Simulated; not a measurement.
Program: an electronic-structure code.

The input (input.yaml):

```yaml
crystal:
  periodic: [false, false, false]
  atoms:
    - { symbol: Si, position_ang: [0.000347, -3.0e-06, -0.40973] }
    - { symbol: H, position_ang: [0.000366, -1.6e-05, 1.095387] }
    - { symbol: H, position_ang: [1.416213, -0.000144, -0.914851] }
    - { symbol: H, position_ang: [-0.70747, 1.226252, -0.914822] }
    - { symbol: H, position_ang: [-0.707722, -1.226103, -0.914844] }
    - { symbol: C, position_ang: [-5.8e-05, -2.3e-05, 3.973141] }
    - { symbol: H, position_ang: [-0.593231, -0.924177, 3.976193] }
    - { symbol: H, position_ang: [1.09687, -0.051642, 3.976136] }
    - { symbol: H, position_ang: [-0.503816, 0.975756, 3.976289] }
magnetization:
  spin_polarized: true
  initial_magnetization: 1
basis:
  gaussian: { orbitals: def2-SVP }
hamiltonian:
  xc: pbe
neb:
  order_check: false
  images: 4
  f_tol: 0.05
  max_iterations: 8
  climbing: false
  final_atoms:
    - { symbol: Si, position_ang: [0.00049421, 3.895e-05, -0.77634922] }
    - { symbol: H, position_ang: [-0.00046663, -0.00016881, 2.55400678] }
    - { symbol: H, position_ang: [1.43537938, 0.00020215, -1.22886336] }
    - { symbol: H, position_ang: [-0.71710227, 1.24260156, -1.22885228] }
    - { symbol: H, position_ang: [-0.71682197, -1.24268244, -1.22886104] }
    - { symbol: C, position_ang: [-8.927e-05, -5.204e-05, 3.66139778] }
    - { symbol: H, position_ang: [-0.56355627, -0.87734599, 4.03042639] }
    - { symbol: H, position_ang: [1.04162495, -0.04943056, 4.02978974] }
    - { symbol: H, position_ang: [-0.47796313, 0.92673719, 4.0302042] }
  initial_path: idpp
  relax_end_points: true
```

Run as:

```bash
$ dft run input.yaml --threads 2 --pin off --max-ram 3072MiB --backend cpu --events-out ev --progress --plain --runs-dir out
```

Task: What happens when this is run?

Result: The program refused the input.

```
Error: invalid value for `basis.gaussian`: such a run doesn't read neb.relax_end_points; remove what it names
```

Cost: the PBE/def2-SVP path search behind this (9 atoms in its input) lasted 0.02 s of wall time on 2 threads of Arm Neoverse V2. The host was shared, and the program was a development build.
